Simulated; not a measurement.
`C[CH]C#N` radical, 8 atoms. Charge 0, multiplicity 2. Hardware: A = 2 threads of an AMD EPYC 7R13 on a shared host and a share of an NVIDIA H100 80 GB; B = 2 threads of an AMD EPYC 7R13 on a shared host. Correlated methods freeze the cores. Open-shell runs search over several starts.

Q: How many basis functions does each run have, and how long does it take? UKS PBE0-D4/def2-QZVPP energy [A]; UHF-CCSD(T)/cc-pV(Q+d)Z energy [A]; UKS PBE0-D4/def2-TZVP relaxation (6 steps) [B]; UKS ωB97M-V/def2-SVP energy [B]; UHF-CCSD(T)/def2-SVP energy [B]; direct RPA on PBE orbitals/def2-TZVPP energy [B]; UKS revPBE-D4/def2-TZVPP energy [B]; UKS r2SCAN-D4/def2-TZVPP energy and forces [B]; UHF-CCSD(T)/cc-pV(T+d)Z energy [A]; UHF-CCSD(T)/def2-TZVPP energy [A]; UHF-CCSD(T)/cc-pV(D+d)Z energy [B]; UKS PBE-D4/def2-TZVPP energy and forces [B]. (An estimate is asked.)

A: the program gave: Other jobs shared the machine, so times are rough.

| level | job | functions | wall time | peak host memory (GiB) |
| --- | --- | --- | --- | --- |
| UKS PBE0-D4/def2-QZVPP | energy [A] | 348 | 2.2 s | 0.92 |
| UKS revPBE-D4/def2-TZVPP | energy [B] | 180 | 2.5 s | 0.23 |
| UKS PBE-D4/def2-TZVPP | energy and forces [B] | 180 | 2.8 s | 0.23 |
| UHF-CCSD(T)/cc-pV(T+d)Z | energy [A] | 176 | 3 s | 0.86 |
| UHF-CCSD(T)/def2-TZVPP | energy [A] | 180 | 3.1 s | 0.86 |
| UKS ωB97M-V/def2-SVP | energy [B] | 76 | 3.3 s | 0.35 |
| direct RPA on PBE orbitals/def2-TZVPP | energy [B] | 180 | 4 s | 0.4 |
| UKS r2SCAN-D4/def2-TZVPP | energy and forces [B] | 180 | 6 s | 0.28 |
| UHF-CCSD(T)/cc-pV(D+d)Z | energy [B] | 76 | 6.5 s | 0.46 |
| UHF-CCSD(T)/def2-SVP | energy [B] | 76 | 6.5 s | 0.47 |
| UHF-CCSD(T)/cc-pV(Q+d)Z | energy [A] | 340 | 15 s | 1.7 |
| UKS PBE0-D4/def2-TZVP | relaxation (6 steps) [B] | 148 | 22 s | 0.34 |

The UHF reference is spin-contaminated (⟨S²⟩ = 0.92, T1 = 0.030).
